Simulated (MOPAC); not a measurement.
**C3H5F (SMILES C=CCF): PM7**

What is the adiabatic ionisation energy of C3H5F at PM7? 

The calculation is run with MOPAC 23.2.5.

5 further runs of the same task are left out: 5 set aside as unsound or not needed.

## (1) The structure to begin with

C3H5F has 9 atoms, charge 0, and is taken as a singlet. SMILES: `C=CCF`. All atoms were displaced at random from a relaxed shape. The run starts from this shape.

Bond lengths: C1–C2 1.334 Å, C2–C3 1.478 Å, C3–F4 1.398 Å, C1–H5 1.077 Å, C1–H6 1.066 Å, C2–H7 1.070 Å, C3–H8 1.087 Å, C3–H9 1.075 Å. Some angles: C1–C2–C3 122.9°, C2–C3–F4 109.9°, C1–C2–H7 120.3°, C3–C2–H7 116.8°, C2–C1–H5 120.6°, C2–C1–H6 121.5°, C2–C3–H8 112.7°, C2–C3–H9 111.0°, F4–C3–H8 106.3°, F4–C3–H9 107.8°.

## (2) A structure relaxation at PM7

File calc.mop:

```
PM7 MULLIK DISP PRECISE GNORM=0.02 CYCLES=300 AUX(PRECISION=6) THREADS=1
C3H5F, PM7
C=CCF
C     -0.588164     1.114819    -0.609837
C      0.356101     0.206842    -0.357625
C      0.205921    -0.842317     0.673233
F      0.437528    -2.100537     0.109898
H     -0.416868     1.900703    -1.326184
H     -1.521384     1.106453    -0.094349
H      1.289748     0.240281    -0.880010
H      0.919223    -0.735715     1.486433
H     -0.789721    -0.842702     1.079743
```

The run is started by

```sh
$ mopac calc.mop
```

calc.out:

```text
MOPAC v23.2.5
PM7 CALCULATION RESULTS

 *  PM7        - The PM7 Hamiltonian to be used
 *  PRECISE    - TIGHTER CRITERIA TO BE USED
 *  THREADS=1  - MULTI-THREADING NOT USED
 *  CYCLES=    - DO A MAXIMUM OF 300 STEPS
 *  GNORM      - EXIT WHEN GRADIENT NORM DROPS BELOW 0.020
 *  AUX        - OUTPUT AUXILIARY INFORMATION
 *  DISP       - PRINT DISPERSION AND HYDROGEN BOND ENERGIES
 *  MULLIK     - THE MULLIKEN ANALYSIS TO BE PERFORMED
PM7 MULLIK DISP PRECISE GNORM=0.02 CYCLES=300 AUX(PRECISION=6) THREADS=1
 C3H5F, PM7
 C=CCF
   ATOM   CHEMICAL          X               Y               Z
  NUMBER   SYMBOL      (ANGSTROMS)     (ANGSTROMS)     (ANGSTROMS)

     1       C         -0.58816400  *   1.11481900  *  -0.60983700  *
     2       C          0.35610100  *   0.20684200  *  -0.35762500  *
     3       C          0.20592100  *  -0.84231700  *   0.67323300  *
     4       F          0.43752800  *  -2.10053700  *   0.10989800  *
     5       H         -0.41686800  *   1.90070300  *  -1.32618400  *
     6       H         -1.52138400  *   1.10645300  *  -0.09434900  *
     7       H          1.28974800  *   0.24028100  *  -0.88001000  *
     8       H          0.91922300  *  -0.73571500  *   1.48643300  *
     9       H         -0.78972100  *  -0.84270200  *   1.07974300  *

          CARTESIAN COORDINATES

    NO.       ATOM           X           Y           Z

     1         C         -0.5882      1.1148     -0.6098
     2         C          0.3561      0.2068     -0.3576
     3         C          0.2059     -0.8423      0.6732
     4         F          0.4375     -2.1005      0.1099
     5         H         -0.4169      1.9007     -1.3262
     6         H         -1.5214      1.1065     -0.0943
     7         H          1.2897      0.2403     -0.8800
     8         H          0.9192     -0.7357      1.4864
     9         H         -0.7897     -0.8427      1.0797

           Empirical Formula: C3 H5 F  =     9 atoms

      MOLECULAR POINT GROUP   :   C1

      RHF CALCULATION, NO. OF DOUBLY OCCUPIED LEVELS = 12

          Geometry optimization using EF

          DIAGONAL MATRIX USED AS START HESSIAN

 CYCLE:     1 TIME:   0.000 TIME LEFT:  2.00D  GRAD.:    72.209 HEAT: -32.01415
 CYCLE:     2 TIME:   0.000 TIME LEFT:  2.00D  GRAD.:    68.148 HEAT: -33.30739
 CYCLE:     3 TIME:   0.008 TIME LEFT:  2.00D  GRAD.:    54.738 HEAT: -33.48185
 CYCLE:     4 TIME:   0.000 TIME LEFT:  2.00D  GRAD.:    26.255 HEAT: -34.03336
 CYCLE:     5 TIME:   0.000 TIME LEFT:  2.00D  GRAD.:    15.126 HEAT: -34.31953
 CYCLE:     6 TIME:   0.000 TIME LEFT:  2.00D  GRAD.:    14.902 HEAT: -34.38902
 CYCLE:     7 TIME:   0.000 TIME LEFT:  2.00D  GRAD.:    12.341 HEAT: -34.43432
 CYCLE:     8 TIME:   0.000 TIME LEFT:  2.00D  GRAD.:    11.937 HEAT: -34.46739
 CYCLE:     9 TIME:   0.000 TIME LEFT:  2.00D  GRAD.:     7.430 HEAT: -34.50822
 CYCLE:    10 TIME:   0.000 TIME LEFT:  2.00D  GRAD.:     5.743 HEAT: -34.52438
 CYCLE:    11 TIME:   0.000 TIME LEFT:  2.00D  GRAD.:     1.708 HEAT: -34.54095
 CYCLE:    12 TIME:   0.000 TIME LEFT:  2.00D  GRAD.:     1.636 HEAT: -34.54504
 CYCLE:    13 TIME:   0.000 TIME LEFT:  2.00D  GRAD.:     1.635 HEAT: -34.55031
 CYCLE:    14 TIME:   0.008 TIME LEFT:  2.00D  GRAD.:     1.659 HEAT: -34.55665
 CYCLE:    15 TIME:   0.000 TIME LEFT:  2.00D  GRAD.:     1.640 HEAT: -34.56340
 CYCLE:    16 TIME:   0.000 TIME LEFT:  2.00D  GRAD.:     1.691 HEAT: -34.57266
 CYCLE:    17 TIME:   0.000 TIME LEFT:  2.00D  GRAD.:     1.591 HEAT: -34.58072
 CYCLE:    18 TIME:   0.000 TIME LEFT:  2.00D  GRAD.:     1.777 HEAT: -34.58877
 CYCLE:    19 TIME:   0.000 TIME LEFT:  2.00D  GRAD.:     2.278 HEAT: -34.59972
 CYCLE:    20 TIME:   0.000 TIME LEFT:  2.00D  GRAD.:     3.562 HEAT: -34.62146
 CYCLE:    21 TIME:   0.000 TIME LEFT:  2.00D  GRAD.:     5.753 HEAT: -34.65723
 CYCLE:    22 TIME:   0.000 TIME LEFT:  2.00D  GRAD.:     9.321 HEAT: -34.71931
 CYCLE:    23 TIME:   0.000 TIME LEFT:  2.00D  GRAD.:     4.685 HEAT: -34.78358
 CYCLE:    24 TIME:   0.008 TIME LEFT:  2.00D  GRAD.:     6.317 HEAT: -34.85961
 CYCLE:    25 TIME:   0.000 TIME LEFT:  2.00D  GRAD.:     4.189 HEAT: -34.91140
 CYCLE:    26 TIME:   0.000 TIME LEFT:  2.00D  GRAD.:    11.446 HEAT: -34.94174
 CYCLE:    27 TIME:   0.000 TIME LEFT:  2.00D  GRAD.:     3.775 HEAT: -35.00914
 CYCLE:    28 TIME:   0.000 TIME LEFT:  2.00D  GRAD.:     5.892 HEAT: -35.05889
 CYCLE:    29 TIME:   0.000 TIME LEFT:  2.00D  GRAD.:     4.638 HEAT: -35.08951
 CYCLE:    30 TIME:   0.000 TIME LEFT:  2.00D  GRAD.:     6.961 HEAT: -35.09379
 CYCLE:    31 TIME:   0.000 TIME LEFT:  2.00D  GRAD.:     4.247 HEAT: -35.12450
 CYCLE:    32 TIME:   0.000 TIME LEFT:  2.00D  GRAD.:     1.388 HEAT: -35.13206
 CYCLE:    33 TIME:   0.000 TIME LEFT:  2.00D  GRAD.:     1.632 HEAT: -35.13767
 CYCLE:    34 TIME:   0.008 TIME LEFT:  2.00D  GRAD.:     1.420 HEAT: -35.14107
 CYCLE:    35 TIME:   0.000 TIME LEFT:  2.00D  GRAD.:     1.228 HEAT: -35.14265
 CYCLE:    36 TIME:   0.000 TIME LEFT:  2.00D  GRAD.:     1.033 HEAT: -35.14444
 CYCLE:    37 TIME:   0.000 TIME LEFT:  2.00D  GRAD.:     1.183 HEAT: -35.14638
 CYCLE:    38 TIME:   0.000 TIME LEFT:  2.00D  GRAD.:     1.135 HEAT: -35.14967
 CYCLE:    39 TIME:   0.008 TIME LEFT:  2.00D  GRAD.:     1.147 HEAT: -35.15147
 CYCLE:    40 TIME:   0.000 TIME LEFT:  2.00D  GRAD.:     0.721 HEAT: -35.15389
 CYCLE:    41 TIME:   0.000 TIME LEFT:  2.00D  GRAD.:     0.724 HEAT: -35.15459
 CYCLE:    42 TIME:   0.000 TIME LEFT:  2.00D  GRAD.:     0.376 HEAT: -35.15488
 CYCLE:    43 TIME:   0.000 TIME LEFT:  2.00D  GRAD.:     0.290 HEAT: -35.15525
 CYCLE:    44 TIME:   0.000 TIME LEFT:  2.00D  GRAD.:     0.161 HEAT: -35.15533
 CYCLE:    45 TIME:   0.000 TIME LEFT:  2.00D  GRAD.:     0.647 HEAT: -35.15490
 CYCLE:    46 TIME:   0.000 TIME LEFT:  2.00D  GRAD.:     0.071 HEAT: -35.15539
 CYCLE:    47 TIME:   0.000 TIME LEFT:  2.00D  GRAD.:     0.072 HEAT: -35.15539
 CYCLE:    48 TIME:   0.000 TIME LEFT:  2.00D  GRAD.:     0.046 HEAT: -35.15540
 CYCLE:    49 TIME:   0.008 TIME LEFT:  2.00D  GRAD.:     0.023 HEAT: -35.15540
 CYCLE:    50 TIME:   0.000 TIME LEFT:  2.00D  GRAD.:     0.008 HEAT: -35.15540

     GRADIENT =  0.00842 IS LESS THAN CUTOFF =  0.02000

 -------------------------------------------------------------------------------
 PM7 MULLIK DISP PRECISE GNORM=0.02 CYCLES=300 AUX(PRECISION=6) THREADS=1
 C3H5F, PM7
 C=CCF

     GEOMETRY OPTIMISED USING EIGENVECTOR FOLLOWING (EF).
     SCF FIELD WAS ACHIEVED

                              PM7 CALCULATION

          FINAL HEAT OF FORMATION =        -35.15540 KCAL/MOL =    -147.09019 KJ/MOL

          TOTAL ENERGY            =     -20777.10956 KCAL/MOL = ELECTRONIC ENERGY + CORE-CORE REPULSION
          ENERGY OF ATOMS         =      20742.18160 KCAL/MOL
                              SUM =        -34.92797 KCAL/MOL
          DISPERSION ENERGY       =         -0.22743 KCAL/MOL
                              SUM =        -35.15540 KCAL/MOL = FINAL HEAT OF FORMATION

          TOTAL ENERGY            =       -900.98075 EV
          ELECTRONIC ENERGY       =      -2402.73507 EV
          CORE-CORE REPULSION     =       1501.75432 EV
          COSMO AREA              =         99.71 SQUARE ANGSTROMS
          COSMO VOLUME            =         82.47 CUBIC ANGSTROMS

          GRADIENT NORM           =          0.00842          =       0.00281 PER ATOM
          IONIZATION POTENTIAL    =         10.562080 EV
          HOMO LUMO ENERGIES (EV) =        -10.562  0.676
          NO. OF FILLED LEVELS    =         12
          MOLECULAR WEIGHT        =         60.0709         POINT GROUP:  Cs

          MOLECULAR DIMENSIONS (Angstroms)

            Atom       Atom       Distance
            H     5    F     4     4.46636
            H     7    H     8     2.71222
            H     7    H     9     1.70436

          SCF CALCULATIONS        =         56

          WALL-CLOCK TIME         =      0.047 SECONDS
          COMPUTATION TIME        =      0.047 SECONDS

   ATOM   CHEMICAL          X               Y               Z
  NUMBER   SYMBOL      (ANGSTROMS)     (ANGSTROMS)     (ANGSTROMS)

     1       C         -0.45245668  *   1.25441361  *  -0.48453722  *
     2       C          0.18099911  *   0.08319927  *  -0.51987682  *
     3       C          0.03313389  *  -0.92902720  *   0.57386996  *
     4       F          0.78420889  *  -2.02802100  *   0.29081355  *
     5       H         -0.36269834  *   2.00044683  *  -1.25981264  *
     6       H         -1.10834721  *   1.56597607  *   0.31309669  *
     7       H          0.83732731  *  -0.19526330  *  -1.34625190  *
     8       H          0.37301988  *  -0.51871322  *   1.55710899  *
     9       H         -1.03098513  *  -1.25399843  *   0.68659953  *

                             CARTESIAN COORDINATES

   1    C       -0.452456684     1.254413608    -0.484537223
   2    C        0.180999106     0.083199270    -0.519876817
   3    C        0.033133887    -0.929027195     0.573869958
   4    F        0.784208887    -2.028021005     0.290813547
   5    H       -0.362698335     2.000446830    -1.259812642
   6    H       -1.108347214     1.565976074     0.313096692
   7    H        0.837327308    -0.195263303    -1.346251903
   8    H        0.373019880    -0.518713221     1.557108989
   9    H       -1.030985127    -1.253998433     0.686599534

           Empirical Formula: C3 H5 F  =     9 atoms

      MOLECULAR POINT GROUP   :   Cs

                  EIGENVALUES
 -40.44337 -28.15895 -23.89871 -19.86193 -17.04041 -16.90171 -16.59883 -14.61157
 -14.04818 -13.60843 -12.21440 -10.56208   0.67630   3.06310   3.77749   4.97222
   5.24591   5.39087   5.62371   6.12521   6.27956

              NET ATOMIC CHARGES AND DIPOLE CONTRIBUTIONS

  ATOM NO.   TYPE          CHARGE      No. of ELECS.   s-Pop       p-Pop
    1          C          -0.327376        4.3274     1.09245     3.23493
    2          C          -0.147109        4.1471     1.09619     3.05092
    3          C          -0.069552        4.0696     1.10060     2.96895
    4          F          -0.207616        7.2076     1.96994     5.23768
    5          H           0.151481        0.8485     0.84852
    6          H           0.145923        0.8541     0.85408
    7          H           0.163421        0.8366     0.83658
    8          H           0.145412        0.8546     0.85459
    9          H           0.145415        0.8546     0.85458
 DIPOLE           X         Y         Z       TOTAL
 POINT-CHG.    -1.053     1.463     0.461     1.860
 HYBRID         0.102    -0.167    -0.023     0.197
 SUM           -0.951     1.296     0.438     1.666

          ATOMIC ORBITAL ELECTRON POPULATIONS

     Atom    s        px        py        pz
    1  C   1.09245   1.05912   1.04600   1.12981
    2  C   1.09619   1.02098   0.98869   1.04124
    3  C   1.10060   1.03366   0.88060   1.05469
    4  F   1.96994   1.76953   1.50814   1.96001
    5  H   0.84852
    6  H   0.85408
    7  H   0.83658
    8  H   0.85459
    9  H   0.85458

           MULLIKEN POPULATION ANALYSIS

        MULLIKEN POPULATIONS AND CHARGES

      NO.  ATOM   POPULATION      CHARGE
        1    C     4.422828     -0.422828
        2    C     4.208936     -0.208936
        3    C     4.154102     -0.154102
        4    F     7.216424     -0.216424
        5    H     0.797430      0.202570
        6    H     0.803746      0.196254
        7    H     0.780922      0.219078
        8    H     0.807805      0.192195
        9    H     0.807806      0.192194

 *                    *
 * JOB ENDED NORMALLY *
 *                    *

 TOTAL JOB TIME:             0.05 SECONDS

 == MOPAC DONE ==
```

Run time: 0.08 s. Hardware: 1 thread of Intel Xeon 6975P-C (Granite Rapids), shared host.

The path in brief:

```csv
step,energy from the first frame kept (eV),largest force (eV/Å)
0,0.0000,2.1065
2,-0.0636,1.5040
4,-0.1000,0.4828
6,-0.1049,0.4061
8,-0.1082,0.1730
10,-0.1096,0.0413
12,-0.1100,0.0282
14,-0.1105,0.0285
16,-0.1113,0.0349
18,-0.1121,0.0556
20,-0.1146,0.1305
22,-0.1201,0.0897
24,-0.1256,0.0966
26,-0.1299,0.0784
28,-0.1334,0.1133
30,-0.1349,0.1054
32,-0.1354,0.0460
34,-0.1357,0.0313
36,-0.1358,0.0367
38,-0.1360,0.0247
40,-0.1362,0.0157
42,-0.1362,0.0066
44,-0.1362,0.0179
46,-0.1362,0.0021
48,-0.1362,0.0006
49,-0.1362,0.0002
```

After the run. Bond lengths: C1–C2 1.332 Å, C2–C3 1.498 Å, C3–F4 1.361 Å, C1–H5 1.080 Å, C1–H6 1.079 Å, C2–H7 1.091 Å, C3–H8 1.118 Å, C3–H9 1.118 Å. Some angles: C1–C2–C3 121.9°, C2–C3–F4 109.8°, C1–C2–H7 122.0°, C3–C2–H7 116.1°, C2–C1–H5 123.3°, C2–C1–H6 124.2°, C2–C3–H8 111.4°, C2–C3–H9 111.3°, F4–C3–H8 108.1°, F4–C3–H9 108.1°.

## (3) The doublet cation: a structure relaxation at PM7

File run.mop:

```
DISP GNORM=0.05 CYCLES=300 DOUBLET CHARGE=1 UHF PM7 AUX(PRECISION=6) T=10M THREADS=1
PM7 optimise

C     -0.452457 1     1.254414 1    -0.484537 1
C      0.180999 1     0.083199 1    -0.519877 1
C      0.033134 1    -0.929027 1     0.573870 1
F      0.784209 1    -2.028021 1     0.290814 1
H     -0.362698 1     2.000447 1    -1.259813 1
H     -1.108347 1     1.565976 1     0.313097 1
H      0.837327 1    -0.195263 1    -1.346252 1
H      0.373020 1    -0.518713 1     1.557109 1
H     -1.030985 1    -1.253998 1     0.686600 1
```

The run is started by

```sh
$ mopac run.mop
```

run.out, cut to the lines that bear on the results:

```text
MOPAC v23.2.5
PM7 CALCULATION RESULTS
[...]
 *  GNORM      - EXIT WHEN GRADIENT NORM DROPS BELOW 0.050
[...]
           Empirical Formula: C3 H5 F  =     9 atoms
      MOLECULAR POINT GROUP   :   Cs
[...]
 CYCLE:     1 TIME:   0.000 TIME LEFT: 10.00M  GRAD.:   179.075 HEAT:  200.9763
[...]
 CYCLE:    65 TIME:   0.000 TIME LEFT: 10.00M  GRAD.:     0.044 HEAT:  192.8091
[...]
     SCF FIELD WAS ACHIEVED
[...]
                              SUM =        192.80909 KCAL/MOL = FINAL HEAT OF FORMATION
          TOTAL ENERGY            =       -891.09505 EV
          ELECTRONIC ENERGY       =      -2382.30175 EV
          CORE-CORE REPULSION     =       1491.20670 EV
          COSMO AREA              =        100.62 SQUARE ANGSTROMS
          COSMO VOLUME            =         83.20 CUBIC ANGSTROMS
          GRADIENT NORM           =          0.04365          =       0.01455 PER ATOM
          IONIZATION POTENTIAL    =         17.036893 EV
          ALPHA SOMO LUMO (EV)    =        -17.037 -7.481
          BETA  SOMO LUMO (EV)    =        -18.615 -8.820
          NO. OF ALPHA ELECTRONS  =         12
          NO. OF BETA  ELECTRONS  =         11
          MOLECULAR WEIGHT        =         60.0709         POINT GROUP:  C1
[...]
              NET ATOMIC CHARGES AND DIPOLE CONTRIBUTIONS
  ATOM NO.   TYPE          CHARGE      No. of ELECS.   s-Pop       p-Pop
    1          C          -0.075782        4.0758     1.16907     2.90671
    2          C           0.150584        3.8494     1.17262     2.67680
    3          C          -0.159261        4.1593     1.10694     3.05232
    4          F          -0.088560        7.0886     1.97229     5.11627
    5          H           0.231407        0.7686     0.76859
    6          H           0.224686        0.7753     0.77531
    7          H           0.240890        0.7591     0.75911
    8          H           0.240341        0.7597     0.75966
    9          H           0.235694        0.7643     0.76431
 DIPOLE           X         Y         Z       TOTAL
 POINT-CHG.    -2.376     5.458    -0.798     6.005
 HYBRID         0.136    -0.003    -0.118     0.180
 SUM           -2.240     5.455    -0.916     5.967
[...]
                    (S**2)  =    0.755780
[...]
 * JOB ENDED NORMALLY *
[...]
```

Run time: 0.1 s. Hardware: 1 thread of Intel Xeon 6975P-C (Granite Rapids), shared host.

Steps, from the record of the run:

```csv
step,energy from the first frame kept (eV),largest force (eV/Å)
0,0.0000,5.7859
3,-0.2613,0.7565
6,-0.2775,0.3996
9,-0.2812,0.1045
12,-0.2818,0.0264
15,-0.2819,0.0025
18,-0.2819,0.0030
21,-0.2819,0.0022
24,-0.2819,0.0050
27,-0.2820,0.0344
30,-0.2934,0.2476
33,-0.2997,0.2416
36,-0.3173,0.1452
39,-0.3375,0.1257
42,-0.3403,0.0451
45,-0.3432,0.0965
48,-0.3462,0.0618
51,-0.3507,0.0634
54,-0.3536,0.0881
57,-0.3541,0.0138
60,-0.3542,0.0027
63,-0.3542,0.0013
64,-0.3542,0.0014
```

After the run. Bond lengths: C1–C2 1.389 Å, C2–C3 1.461 Å, C3–F4 1.352 Å, C1–H5 1.101 Å, C1–H6 1.096 Å, C2–H7 1.122 Å, C3–H8 1.144 Å, C3–H9 1.140 Å. Some angles: C1–C2–C3 123.6°, C2–C3–F4 110.6°, C1–C2–H7 118.7°, C3–C2–H7 117.7°, C2–C1–H5 122.6°, C2–C1–H6 124.4°, C2–C3–H8 111.6°, C2–C3–H9 113.3°, F4–C3–H8 109.2°, F4–C3–H9 109.1°.

## (4) What came out

Level: PM7.

| quantity | value |
| --- | --- |
| run 1, PM7: total energy at the end | -33.11043 Eh |
| run 1, PM7: dipole moment | 1.67 D |
| run 1, PM7: HOMO energy | -10.56 eV |
| run 1, PM7: LUMO energy | 0.68 eV |
| run 1, PM7: HOMO–LUMO gap | 11.24 eV |
| run 1, PM7: dispersion energy | -0.95 kJ/mol |
| run 1, PM7: heat of formation | -35.2 kcal/mol |
| doublet cation: total energy at the end | -32.74714 Eh |
| doublet cation: HOMO energy (over α and β) | -17.04 eV |
| doublet cation: LUMO energy (over α and β) | -8.82 eV |
| doublet cation: dispersion energy | -0.97 kJ/mol |
| doublet cation: heat of formation | 192.8 kcal/mol |
| doublet cation: ⟨S²⟩ | 0.756 |
| adiabatic ionisation energy (to the doublet cation, no zero-point term) | 9.885 eV |

What this shows: The adiabatic ionisation energy (to the doublet cation, no zero-point term) is 9.89 eV (228 kcal/mol). The optimisation (run 1, PM7) took 49 steps and changed the energy by -0.136 eV. The optimisation (doublet cation) took 64 steps and changed the energy by -0.354 eV.
